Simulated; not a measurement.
Relaxation of BeF2 (multiplicity 3; pre-relaxed with r2SCANh/def2-TZVP). Method: frozen-core CCSD(T)/def2-TZVP, unrestricted.

Input:
```yaml
crystal:
  periodic: [false, false, false]
  atoms:
    - { symbol: Be, position_ang: [-0.078393, 0.733208, -0.266034] }
    - { symbol: F, position_ang: [0.924071, -0.421212, -0.278486] }
    - { symbol: F, position_ang: [-0.845678, -0.311996, 0.54452] }
basis:
  gaussian: { orbitals: def2-TZVP }
correlation:
  method: ccsd_t
scf:
  omitted_lower_state_checks: [cluster_reference, increment]
magnetization:
  spin_polarized: true
  initial_magnetization: 2
relax:
  f_tol: 0.004
  max_steps: 150
  escape_saddle: false
```

Output:

```
[...]
perturbative tasks: 38304 of 95760
perturbative tasks: 43092 of 95760
perturbative tasks: 47880 of 95760
perturbative tasks: 52668 of 95760
perturbative tasks: 57456 of 95760
perturbative tasks: 62244 of 95760
perturbative tasks: 67032 of 95760
perturbative tasks: 71820 of 95760
perturbative tasks: 76608 of 95760
perturbative tasks: 81396 of 95760
perturbative tasks: 86184 of 95760
perturbative tasks: 90972 of 95760
perturbative correction -0.45653751 eV, -0.0167774442 hartree
the calculation of the forces begins
WARN: the results are in doubt because the forces depend on a large response of the orbitals (multiplier 0.022) and may be wrong
relax step  41: F+E_penalty+E_count = -5825.93790172 eV  Δ(F+E_penalty+E_count) = +6.918e-3 eV  max|allowed force component| = 1.712e-1 eV/Å  Δτ_max = 0.0000 Å  (74 SCF iters, rejected (line search))
these checks for a lower state are left out or cut short: starts, cluster_reference, orbital_swaps, neighbouring_geometries, increment
integrals: 0.09 GiB planned
603 factors; integrals over basis functions are off by at most 4.1e-4 eV
mean field: 0.15 GiB planned
mean field evaluation 640: about -5810.4578 eV, gradient 4.8e-1 eV
mean field -5810.46113691 eV, -213.5305083096 hartree, gradient 1.6e-6 eV, S^2 2.013740; 0 other end points of the search recorded, 0 dependent functions left out
2 core orbitals not correlated
reference -5810.46113691 eV, -213.5305083096 hartree; 10, 8 occupied and 69, 71 virtual orbitals, 603 factors
densities: 0.66 GiB planned
second order -14.35093239 eV of doubles, -0.00000000 eV of singles
coupled cluster: 0.48 GiB planned
cycle   1  -14.34146210 eV  change    9.5e-3 eV  update   1.1e-1  0.51 s
cycle   2  -14.72004141 eV  change   -3.8e-1 eV  update   4.1e-2  0.58 s
cycle   3  -14.88656192 eV  change   -1.7e-1 eV  update   4.5e-2  0.44 s
cycle   4  -14.94568844 eV  change   -5.9e-2 eV  update   2.9e-2  0.44 s
cycle   5  -14.98780352 eV  change   -4.2e-2 eV  update   1.6e-2  0.45 s
cycle   6  -15.01536217 eV  change   -2.8e-2 eV  update   6.3e-3  0.44 s
cycle   7  -15.01611312 eV  change   -7.5e-4 eV  update   3.3e-3  0.38 s
cycle   8  -15.02034620 eV  change   -4.2e-3 eV  update   2.2e-3  0.36 s
cycle   9  -15.01971954 eV  change    6.3e-4 eV  update   1.5e-3  0.35 s
cycle  10  -15.01865293 eV  change    1.1e-3 eV  update   7.7e-4  0.34 s
cycle  11  -15.01987424 eV  change   -1.2e-3 eV  update   4.4e-4  0.34 s
cycle  12  -15.02051907 eV  change   -6.4e-4 eV  update   2.9e-4  0.35 s
cycle  13  -15.02028820 eV  change    2.3e-4 eV  update   2.0e-4  0.35 s
cycle  14  -15.02026080 eV  change    2.7e-5 eV  update   1.2e-4  0.36 s
cycle  15  -15.02018476 eV  change    7.6e-5 eV  update   5.9e-5  0.36 s
cycle  16  -15.02021092 eV  change   -2.6e-5 eV  update   2.4e-5  0.34 s
cycle  17  -15.02023611 eV  change   -2.5e-5 eV  update   8.3e-6  0.35 s
cycle  18  -15.02023518 eV  change    9.3e-7 eV  update   3.5e-6  0.33 s
cycle  19  -15.02023300 eV  change    2.2e-6 eV  update   1.7e-6  0.38 s
cycle  20  -15.02023028 eV  change    2.7e-6 eV  update   8.2e-7  0.38 s
cycle  21  -15.02022835 eV  change    1.9e-6 eV  update   3.8e-7  0.48 s
perturbative tasks: 0 of 95760
perturbative tasks: 4788 of 95760
perturbative tasks: 9576 of 95760
perturbative tasks: 14364 of 95760
perturbative tasks: 19152 of 95760
perturbative tasks: 23940 of 95760
perturbative tasks: 28728 of 95760
perturbative tasks: 33516 of 95760
perturbative tasks: 38304 of 95760
perturbative tasks: 43092 of 95760
perturbative tasks: 47880 of 95760
perturbative tasks: 52668 of 95760
perturbative tasks: 57456 of 95760
perturbative tasks: 62244 of 95760
perturbative tasks: 67032 of 95760
perturbative tasks: 71820 of 95760
perturbative tasks: 76608 of 95760
perturbative tasks: 81396 of 95760
perturbative tasks: 86184 of 95760
perturbative tasks: 90972 of 95760
perturbative correction -0.45654661 eV, -0.0167777785 hartree
the calculation of the forces begins
WARN: the results are in doubt because the forces depend on a large response of the orbitals (multiplier 0.022) and may be wrong
relax step  42: F+E_penalty+E_count = -5825.93791187 eV  Δ(F+E_penalty+E_count) = +6.908e-3 eV  max|allowed force component| = 1.711e-1 eV/Å  Δτ_max = 0.0000 Å  (75 SCF iters, rejected (line search))
Unfinished report: …
this run last wrote the structure of step 20 to last_step.txt
Error: geometry relaxation stalled after 42 steps at max|allowed force component| = 3.80e0 eV/Å: a line search along the steepest descent rejected every trial down to a displacement of 2.4e-5 Å, where the energy changed by +6.91e-3 eV against the -2.43e-4 eV the forces predict — the energy disagrees with the forces at that scale, which further steps cannot mend; in a Gaussian basis set `accuracy: high`, else tighten `scf.convergence` (under a hybrid functional on plane waves `scf.exx.energy_threshold` too), narrow the smearing (`scf.occupations.width`), refine the k-mesh (`kpoints`) and, where the input allows it, the basis (`basis.ecutwfc`)
```

The run did not converge; its last values are not results. The 3.80 eV/Å force belongs to step 20, the last structure kept, whose mean-field energy is -5810.29 eV. The last trial, at practically the same geometry, settled on a different unrestricted mean-field solution (-5810.46 eV, largest force component 0.17 eV/Å). The line search therefore compared CCSD(T) energies built on two different references, and the jump of +6.91e-3 eV comes from that switch, not from loose convergence. The code reports: geometry relaxation stalled after 42 steps at max|allowed force component| = 3.80e0 eV/Å: a line search along the steepest descent rejected every trial down to a displacement of 2.4e-5 Å, where the energy changed by +6.91e-3 eV against the -2.43e-4 eV the ….
